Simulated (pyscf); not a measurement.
Single points on ωB97X-D3(BJ)/def2-SVP structures (PySCF, gas phase).

Q: Estimate the classical barrier height and the reaction energy of H₂N–SiH₂–OH + Cl–TiH(Cl)–Cl -> HO–SiH₂–NH–Ti(Cl)(Cl)–Cl + H₂ at ωB97M-D3(BJ)/def2-TZVP. The step runs on the singlet surface, breaks H–N, H–Ti and forms N–Ti, H–H; take the separated reactants as zero.

A: ΔE‡ = 34.5 kJ/mol, ΔE = -91.5 kJ/mol. Zero-point energy shifts the barrier by -0.4 kJ/mol. It is a four-centre exchange, with an imaginary mode of 1376i cm⁻¹. On the reactant side the descent ends in an adduct with a N–Ti, O–Ti, Si–Ti contact, 118.3 kJ/mol under the separated species and 120.7 kJ/mol under the saddle at ωB97X-D3(BJ)/def2-TZVP. On the product side the descent ends in a loose pair of H₂ and the titanium product, whose O–Ti and Si–Ti contacts are its own (not fully relaxed), 4.6 kJ/mol under the separated species and 130.1 kJ/mol under the saddle at ωB97X-D3(BJ)/def2-TZVP. What is counted as formed (N–Ti) is already present as a longer contact in the reactant adduct; forming that adduct is a step of its own. At the saddle there is also a short H–Ti contact that neither side keeps. At ωB97X-D3(BJ)/def2-TZVP the barrier from the zero used here is 2.4 kJ/mol. HO–SiH₂–NH–Ti(Cl)(Cl)–Cl is closed into a ring by a dative O–Ti contact, which also brings Si close to Ti without a bond between them. This is the saddle that the search found; another between the same sides may lie lower.
